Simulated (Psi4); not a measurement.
# NH3 (ammonia) at MP2/6-311+G(d,p) (Cholesky decomposition, density fitting for correlation, cholesky tolerance 0.001, sweep point 6)

Aim: the vertical singlet–triplet gap of NH3 (ammonia) at MP2/6-311+G** (Cholesky decomposition, density fitting for correlation, cholesky tolerance 0.001, sweep point 6), from 2 runs. 

The calculation is run with Psi4 1.11.

2 further runs of the same task are left out: 2 set aside as unsound or not needed.

## Step 1: The system as given

NH3: 4 atoms, total charge 0, spin state singlet. As SMILES, `N`. Geometry: relaxed at PBE0-D4/def2-TZVP.

Bond lengths: N1–H2 1.013 Å, N1–H3 1.013 Å, N1–H4 1.013 Å. Angles: H2–N1–H3 107.1°, H2–N1–H4 107.1°, H3–N1–H4 107.1°.

## Step 2: A single-point energy at MP2/6-311+G(d,p) (Cholesky decomposition, density fitting for correlation, cholesky tolerance 0.001, sweep point 6)

Contents of h3n.dat:

```
memory 1600 mb

molecule {
  N     -0.13211075     0.47142998     0.20962732
  H      0.92685397    -0.57035714     1.41574502
  H     -1.67709414    -0.57058391    -0.22470733
  H      0.88235092     0.66949217    -1.40066500
  units au
  symmetry c1
}

set {
  puream             true
  scf_type           cd
  num_frozen_docc    1
  cholesky_tolerance 0.001
}

e_tot, wfn = energy("mp2/6-311+G**", return_wfn=True)
```

Started as:

```sh
$ psi4 h3n.dat h3n.out -n 1
```

h3n.out:

```text
[...]
  Running in c1 symmetry.
[...]
  Nuclear repulsion =   11.949539017705407
[...]
  Multiplicity = 1
[...]
  Nalpha       = 5
  Nbeta        = 5
[...]
    Number of basis functions: 40
[...]
   @RHF iter   1:   -56.12269867051606   -4.56818e-01   1.12048e-02 ADIIS/DIIS
[...]
   @RHF iter  10:   -56.21425508084627   -4.29168e-12   6.98622e-09 DIIS
[...]
    Orbital Energies [Eh]
    ---------------------
    Doubly Occupied:
       1A    -15.542105     2A     -1.143467     3A     -0.630866
       4A     -0.630857     5A     -0.427187
[...]
  @RHF Final Energy:   -56.21425508084627
   => Energetics <=
    Nuclear Repulsion Energy =             11.9495390177054066
    One-Electron Energy =                 -99.5786274190690079
    Two-Electron Energy =                  31.4148333205173280
    Total Energy =                        -56.2142550808462715
[...]
 Multipole Moments:
 ------------------------------------------------------------------------------------
     Multipole            Electronic (a.u.)      Nuclear  (a.u.)        Total (a.u.)
 ------------------------------------------------------------------------------------
 L = 1.  Multiply by 2.5417464519 to convert [e a0] to [Debye]
 Dipole X            :         -0.0389662            0.2156503            0.1766841
 Dipole Y            :          0.1393127           -0.7695439           -0.6302312
 Dipole Z            :          0.0619141           -0.3421840           -0.2802700
 Magnitude           :                                                    0.7120111
[...]
```

It took 2.9 s on 1 thread of Intel Xeon at 2.70GHz, shared host; peak memory 0.2 GiB.

## Step 3: The triplet

Contents of calc.in:

```
memory 1600 MB

molecule m {
  0 3
  N     -0.13211075     0.47142998     0.20962732
  H      0.92685397    -0.57035714     1.41574502
  H     -1.67709414    -0.57058391    -0.22470733
  H      0.88235092     0.66949217    -1.40066500
  units bohr
  symmetry c1
}

set globals {
  reference uhf
  puream true
  scf_type cd
  num_frozen_docc 1
  cholesky_tolerance 0.001
  maxiter 100
}

e_tot, wfn = energy('mp2/6-311+G**', return_wfn=True)
```

Started as:

```sh
$ psi4 calc.in calc.out -n 1
```

calc.out:

```text
[...]
  Running in c1 symmetry.
[...]
  Nuclear repulsion =   11.949539017705407
[...]
  Multiplicity = 3
[...]
  Nalpha       = 6
  Nbeta        = 4
[...]
    Number of basis functions: 40
[...]
   @UHF iter   1:   -55.97811025777349   -3.12230e-01   5.19977e-03 ADIIS/DIIS
[...]
   @UHF iter  12:   -56.00769471427221   -1.69820e-12   7.72627e-09 DIIS
[...]
   @S^2 Observed:                2.006596735E+00
[...]
    Orbital Energies [Eh]
    ---------------------
    Alpha Occupied:
       1A    -15.750866     2A     -1.357517     3A     -0.793394
       4A     -0.793363     5A     -0.716976     6A     -0.140837
    Alpha Virtual:
       7A      0.102723     8A      0.102933     9A      0.112939
      10A      0.204038    11A      0.204053    12A      0.252667
      13A      0.566183    14A      0.566239    15A      0.723453
      16A      0.816508    17A      0.816903    18A      0.824767
      19A      0.990206    20A      1.230012    21A      1.230048
      22A      1.688633    23A      1.697700    24A      1.839797
      25A      1.839892    26A      2.080927    27A      2.080992
[...]
  @UHF Final Energy:   -56.00769471427221
   => Energetics <=
    Nuclear Repulsion Energy =             11.9495390177054066
    One-Electron Energy =                 -97.9267113740078941
    Two-Electron Energy =                  29.9694776420302809
    Total Energy =                        -56.0076947142722048
  UHF NO Occupations:
  HONO-2 :    4  A 1.9979996
  HONO-1 :    5  A 1.0000000
[...]
 Multipole Moments:
 ------------------------------------------------------------------------------------
     Multipole            Electronic (a.u.)      Nuclear  (a.u.)        Total (a.u.)
 ------------------------------------------------------------------------------------
 L = 1.  Multiply by 2.5417464519 to convert [e a0] to [Debye]
 Dipole X            :         -0.4164596            0.2156503           -0.2008093
 Dipole Y            :          1.4827706           -0.7695439            0.7132267
 Dipole Z            :          0.6589135           -0.3421840            0.3167295
 Magnitude           :                                                    0.8058128
[...]
```

It took 3.6 s on 1 thread of Intel Xeon at 2.70GHz, shared host; peak memory 0.2 GiB.

## Step 4: Outcome

At MP2/6-311+G** (Cholesky decomposition, density fitting for correlation, cholesky tolerance 0.001, sweep point 6), 1 core orbital frozen:

| quantity | value |
| --- | --- |
| singlet: total energy | -56.41523 Eh |
| singlet: HOMO energy (Hartree–Fock orbitals) | -11.62 eV |
| singlet: LUMO energy (Hartree–Fock orbitals) | 2.71 eV |
| singlet: HOMO–LUMO gap (Hartree–Fock orbitals) | 14.34 eV |
| singlet: correlation energy (1 core orbital frozen) | -201.0 mEh |
| triplet: total energy | -56.17322 Eh |
| triplet: HOMO energy (Hartree–Fock orbitals) (highest over α and β) | -3.83 eV |
| triplet: LUMO energy (Hartree–Fock orbitals) (lowest over α and β) | -1.04 eV |
| triplet: correlation energy (1 core orbital frozen) | -165.5 mEh |
| triplet: ⟨S²⟩ of the reference determinant | 2.007 |
| vertical energy of the triplet above the singlet | 6.585 eV |

What this shows: At this shape the triplet lies 6.59 eV (635 kJ/mol) above the singlet.
